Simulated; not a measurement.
Input file:

```yaml
crystal:
  periodic: [false, false, false]
  atoms:
    - {symbol: O, position_ang: [-1.221346, -0.027457, 0.000000]}
    - {symbol: H, position_ang: [-1.470656, 0.899119, 0.000000]}
    - {symbol: H, position_ang: [0.227654, -0.027457, 0.000000]}
    - {symbol: O, position_ang: [1.299654, -0.027457, 0.000000]}
basis:
  gaussian: {orbitals: cc-pVDZ}
magnetization: {spin_polarized: false, initial_magnetization: 2}
correlation: {active_space: {window: {electrons: 2, orbitals: 3}}}
```

```sh
$ dft run in.yaml --threads 1 --pin off --events-out ev --progress --plain --max-ram 2393MiB
```

Output:

```
343 factors; integrals over basis functions are off by at most 1.5e-3 eV
mean field evaluation 1: about -4096.1778 eV, gradient 4.2e1 eV
mean field evaluation 2: about -4096.1923 eV, gradient 4.2e1 eV
mean field evaluation 4: about -4097.9170 eV, gradient 2.8e1 eV
mean field evaluation 8: about -4100.5302 eV, gradient 2.8e1 eV
mean field evaluation 16: about -4102.4665 eV, gradient 3.8e-2 eV
mean field evaluation 32: about -4102.2826 eV, gradient 1.7e-1 eV
mean field evaluation 64: about -4102.3070 eV, gradient 9.2e-4 eV
mean field evaluation 96: about -4102.3737 eV, gradient 1.0e0 eV
mean field evaluation 128: about -4102.4729 eV, gradient 1.4e-1 eV
mean field evaluation 160: about -4102.4686 eV, gradient 1.0e0 eV
mean field evaluation 192: about -4102.3070 eV, gradient 2.4e-5 eV
mean field evaluation 224: about -4102.4663 eV, gradient 6.2e-1 eV
mean field evaluation 256: about -4102.4730 eV, gradient 2.6e-3 eV
mean field -4102.47297243 eV, -150.7631009808 hartree, gradient 2.6e-6 eV, S^2 2.000000; 17 other end points of the search recorded, 0 dependent functions left out
reference -4102.47297243 eV, -150.7631009808 hartree; 10, 8 occupied and 28, 30 virtual orbitals, 343 factors
state -4102.47297243 eV, -150.7631009808 hartree
Total energy: -4102.47297243 eV, -150.7631009808 hartree
```

Natural occupations: 1.0000 1.0000 0.0000.

Ran on 1 thread of AMD EPYC 7R43, shared host: 2.9 s wall, 0.14 GiB peak host memory.
